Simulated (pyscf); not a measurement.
H₃C–O–CrH(=O)=O -> O=Cr(=O)=O + methane (CH₄), an elimination (singlet surface; Cr–H, C–O broken, C–H formed). Structures and frequencies: ωB97X-D3(BJ)/def2-SVP in PySCF. Energies in eV from the reactant's lowest minimum found.

AM1 to PM7: differences of heats of formation from MOPAC, which are fitted to 298 K values and so differ in kind from electronic energies by zero-point and thermal terms. 

### Question
Quick PM6 single points give ΔE‡ = 2.72 eV and ΔE = +1.18 eV. What does ωB97M-D3(BJ)/def2-TZVP give, and how far is the quick result from it?

### Answer
ωB97M-D3(BJ)/def2-TZVP gives ΔE‡ = 2.65 eV and ΔE = +1.09 eV. PM6 lies 0.07 eV over it in the barrier and 0.09 eV over it in the reaction energy, so on this step it holds to within 0.13 eV. ωB97M-D3(BJ)/def2-TZVP has limits of its own. On the product side the descent ends in an adduct with a C–Cr contact, 0.84 eV under the separated species and 2.42 eV under the saddle at ωB97X-D3(BJ)/def2-TZVP. H₃C–O–CrH(=O)=O lies 0.79 eV over its isomer H₃C–Cr(=O)(=O)–OH (electronic energy, ωB97M-D3(BJ)/def2-TZVP). One saddle was located; it need not be the lowest between these sides.
